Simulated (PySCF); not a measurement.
From one molecule to another.

First species: C8H9F3.
Atom-mapped SMILES: `[F:1][C:2]([F:3])=[C:4]([F:5])[C@@H:6]1[CH2:7][C@H:8]2[CH2:9][CH2:10][C@@H:11]12` (hydrogens: H12 on C6; H13, H14 on C7; H15 on C8; H16, H17 on C9; H18, H19 on C10; H20 on C11)

Second species: CH2S.
SMILES: `C=S`

Levels: CAM-B3LYP/def2-SVPD for dipole moment, HOMO energy, LUMO energy, HOMO–LUMO gap, static isotropic polarisability and electronic spatial extent ⟨r²⟩ about the centre of nuclear charge; TDDFT CAM-B3LYP/def2-SVPD for lowest singlet excitation; PBE0-D3(BJ)/def2-SVP for rotational constant A and rotational constant C. Geometries: PBE0-D3(BJ)/def2-SVP. Each species is one conformer at its optimised geometry, gas phase, non-relativistic unless stated; the electronic structure was computed with PySCF and density fitting.

Dipoles, sizes and rotational constants follow the conformer. The torsions of the flexible species, by atom-mapped SMILES:
- `[F:1][C:2]([F:3])=[C:4]([F:5])[C@@H:6]1[CH2:7][C@H:8]2[CH2:9][CH2:10][C@@H:11]12`: C2–C4–C6–C7 -130°

Question: Which of the two has the higher S1 energy, and by how much?

Answer: The first: 6.46 eV against 2.21 eV, a difference of 4.25 eV.

Question: Which of the two has the higher HOMO–LUMO gap, and by how much?

Answer: The first: 9.58 eV against 6.67 eV, a difference of 2.91 eV.

Question: Which of the two has the higher dipole moment, and by how much?

Answer: The first: 2.25 D against 1.81 D, a difference of 0.44 D.

Question: Which of the two has the higher rotational constant C, and by how much?

Answer: The second: 16.724 GHz against 0.564 GHz, a difference of 16.160 GHz.

Question: Which of the two has the higher LUMO energy, and by how much?

Answer: The first: 1.14 eV against -1.44 eV, a difference of 2.58 eV.

Question: Which has the higher rotational constant A?

Answer: The second: 289.918 GHz against 2.367 GHz, a difference of 287.551 GHz.

Question: Which of the two has the higher HOMO energy, and by how much?

Answer: The second: -8.11 eV against -8.44 eV, a difference of 0.33 eV.

Question: Which has the higher static isotropic polarisability?

Answer: The first: 91.4 au against 34.0 au, a difference of 57.4 au.

On the first: S1 lies 3.12 eV below the HOMO–LUMO gap; its leading configuration is HOMO→LUMO, weight 0.80. The principal polarisabilities are 77.5, 84.0 and 112.7 au; their mean is the isotropic value.

On the second: The principal polarisabilities are 26.0, 30.9 and 45.0 au; their mean is the isotropic value. The dipole equals about 6.0 × 10⁻³⁰ C·m (1 D = 3.33564 × 10⁻³⁰ C·m).

Wall time of the runs with 4 to 20 atoms in the input: TDDFT CAM-B3LYP/def2-SVPD (2 runs), 4.9 to 98 s each; PBE0-D3(BJ)/def2-SVP geometry optimisation (2 runs), 2.9 s to 4.8 min each. They ran on 1 to 2 threads of Arm Neoverse V1 or Intel Xeon (where recorded). Each time covers all that its run computed. Some hosts were shared, so the times are rough.
